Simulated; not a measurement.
Molecular dynamics, step by step

CH4FNO (SMILES F.NC=O), singlet, PBE-D4/cc-pVDZ. Settings (timestep in fs, temperature in K; T counts 18 degrees of freedom):

```yaml
hamiltonian: {xc: pbe, dispersion: d4}
md: {n_steps: 40, timestep: 1.0, temperature: 700, ensemble: nve, seed: 974, initial_velocities: maxwell_boltzmann}
```

Start (the SMILES describes the start alone):

F1  (-0.146, -0.700, -2.098)
H2  (0.300, 0.026, -1.647)
N3  (-0.437, -0.437, 0.714)
C4  (0.356, 0.624, 0.550)
O5  (0.808, 0.997, -0.524)
H6  (-0.694, -0.986, -0.098)
H7  (-0.775, -0.690, 1.624)
H8  (0.588, 1.166, 1.478)
(Å)

| step | time (fs) | potential energy less the start (meV) | kinetic energy (meV) | T (K) |
| --- | --- | --- | --- | --- |
| 0 | 0.00 | 0.0 | 542.9 | 700 |
| 2 | 2.00 | 217.3 | 347.3 | 448 |
| 4 | 4.00 | 258.6 | 302.2 | 390 |
| 6 | 6.00 | 230.2 | 319.6 | 412 |
| 8 | 8.00 | 389.5 | 177.1 | 228 |
| 10 | 10.00 | 229.7 | 322.6 | 416 |
| 12 | 12.00 | 323.3 | 239.9 | 309 |
| 14 | 14.00 | 233.1 | 321.9 | 415 |
| 16 | 16.00 | 300.8 | 259.0 | 334 |
| 18 | 18.00 | 268.8 | 284.2 | 366 |
| 20 | 20.00 | 304.9 | 255.1 | 329 |
| 22 | 22.00 | 354.5 | 206.2 | 266 |
| 24 | 24.00 | 254.6 | 299.2 | 386 |
| 26 | 26.00 | 301.2 | 264.7 | 341 |
| 28 | 28.00 | 183.7 | 367.9 | 474 |
| 30 | 30.00 | 272.2 | 289.4 | 373 |
| 32 | 32.00 | 251.4 | 306.3 | 395 |
| 34 | 34.00 | 291.1 | 266.4 | 343 |
| 36 | 36.00 | 278.5 | 277.6 | 358 |
| 38 | 38.00 | 307.3 | 252.6 | 326 |
| 40 | 40.00 | 327.9 | 232.0 | 299 |

Step 4, positions (Å) and forces (eV/Å):

```json
{"atom": "F1", "x": "-0.137", "y": "-0.690", "z": "-2.107", "Fx": "-0.298", "Fy": "-0.477", "Fz": "-0.262"}
{"atom": "H2", "x": "0.368", "y": "0.045", "z": "-1.721", "Fx": "-0.040", "Fy": "0.140", "Fz": "0.461"}
{"atom": "N3", "x": "-0.428", "y": "-0.423", "z": "0.720", "Fx": "-1.993", "Fy": "-2.269", "Fz": "2.684"}
{"atom": "C4", "x": "0.353", "y": "0.618", "z": "0.581", "Fx": "1.292", "Fy": "2.334", "Fz": "-0.703"}
{"atom": "O5", "x": "0.789", "y": "0.966", "z": "-0.547", "Fx": "0.332", "Fy": "0.603", "Fz": "1.105"}
{"atom": "H6", "x": "-0.741", "y": "-0.938", "z": "-0.143", "Fx": "0.419", "Fy": "0.319", "Fz": "0.552"}
{"atom": "H7", "x": "-0.726", "y": "-0.689", "z": "1.736", "Fx": "0.396", "Fy": "0.333", "Fz": "-2.456"}
{"atom": "H8", "x": "0.556", "y": "1.250", "z": "1.566", "Fx": "-0.109", "Fy": "-0.983", "Fz": "-1.381"}
```

Step 14, positions (Å) and forces (eV/Å):

| atom | x | y | z | Fx | Fy | Fz |
| --- | --- | --- | --- | --- | --- | --- |
| F1 | -0.119 | -0.672 | -2.137 | -0.750 | -1.132 | -0.625 |
| H2 | 0.350 | -0.003 | -1.647 | 0.382 | 0.705 | 0.494 |
| N3 | -0.442 | -0.424 | 0.778 | -0.459 | -0.550 | 0.097 |
| C4 | 0.372 | 0.652 | 0.570 | -0.850 | -0.402 | 2.412 |
| O5 | 0.763 | 0.925 | -0.555 | 1.066 | 1.347 | -0.736 |
| H6 | -0.716 | -0.870 | -0.149 | 0.283 | 0.086 | 1.089 |
| H7 | -0.741 | -0.825 | 1.717 | 0.473 | 0.816 | -1.478 |
| H8 | 0.611 | 1.298 | 1.529 | -0.145 | -0.869 | -1.254 |

Step 26, positions (Å) and forces (eV/Å):

```
atom       x       y       z      Fx      Fy      Fz
  F1  -0.116  -0.680  -2.177  -0.197  -0.153   0.484
  H2   0.235   0.011  -1.556   0.138  -0.019  -0.551
  N3  -0.457  -0.419   0.821   0.905   0.430  -4.202
  C4   0.344   0.627   0.584   2.048   1.639  -0.328
  O5   0.784   0.955  -0.565  -0.820  -0.389   1.798
  H6  -0.613  -1.030  -0.020  -0.094   0.469   0.514
  H7  -0.730  -0.703   1.688  -0.963  -0.989   3.350
  H8   0.758   1.249   1.502  -1.017  -0.989  -1.065
```

Last step (40):

F1  (-0.134, -0.715, -2.204)
H2  (0.319, 0.119, -1.849)
N3  (-0.454, -0.412, 0.806)
C4  (0.373, 0.603, 0.570)
O5  (0.796, 1.005, -0.514)
H6  (-0.749, -1.124, 0.152)
H7  (-0.706, -0.630, 1.848)
H8  (0.561, 1.202, 1.533)
(Å)

Hardware: 4 CPU threads of an Arm Neoverse V2, shared host. Wall time about 19 s.
